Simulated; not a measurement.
Input file for the program: R-B3LYP/def2-TZVPPD on CH2O (SMILES C=O) with ghost functions, monomers drawn apart or pushed together. Files ending in .json are basis or fitting sets from the Basis Set Exchange.

Input:
```yaml
crystal:
  periodic: [false, false, false]
  atoms:
    - {symbol: C, position_ang: [-0.38129925, 0.33120778, 3.61696927]}
    - {symbol: O, position_ang: [-0.46389215, -0.86544091, 3.55585680]}
    - {symbol: H, position_ang: [-1.27487581, 0.97895924, 3.68048943]}
    - {symbol: H, position_ang: [0.59319108, 0.85320684, 3.61725659]}
basis:
  gaussian:
    orbitals: def2-TZVPPD.json
    ghost_atoms:
      - {symbol: C, position_ang: [-0.54141864, -0.18690799, -0.15051109]}
      - {symbol: F, position_ang: [-0.44071388, 1.03880306, 0.51341912]}
      - {symbol: H, position_ang: [-0.57961257, -0.98034120, 0.59481929]}
      - {symbol: H, position_ang: [-1.45219744, -0.17877317, -0.74912557]}
      - {symbol: H, position_ang: [0.33353868, -0.30306221, -0.79000988]}
hamiltonian:
  xc: {name: B3LYP}
scf: {lower_state_search: off}
```

The log:

```
WARN dft: RAYON_NUM_THREADS=1 ignored (pool sized by the plan → 1); use --threads N
Functional definition: B3LYP
these checks for a lower state are left out or cut short: stability, starts, cluster_reference, orbital_swaps, neighbouring_geometries, increment
integrals: 0.11 GiB planned
980 factors; their error is unknown
mean field: 1.11 GiB planned
mean field evaluation 1: about -3113.8409 eV, gradient 4.4e1 eV
mean field evaluation 2: about -3105.2110 eV, gradient 8.1e1 eV
mean field evaluation 4: about -3117.2114 eV, gradient 2.9e0 eV
mean field evaluation 8: about -3117.2266 eV, gradient 6.2e-2 eV
mean field -3117.22659619 eV, -114.5559644778 hartree, gradient 6.8e-6 eV, S^2 0.000000; 0 other end points of the search recorded, 0 dependent functions left out
reference -3117.22680935 eV, -114.5559723115 hartree; 8, 8 occupied and 231, 231 virtual orbitals, 980 factors
Total energy: -3117.22680935 eV, -114.5559723115 hartree
Checks for a lower state left out: stability, starts, cluster_reference, orbital_swaps, neighbouring_geometries, increment
```

Self-consistency was reached.

Cost: around 2.5 core-seconds (rough).
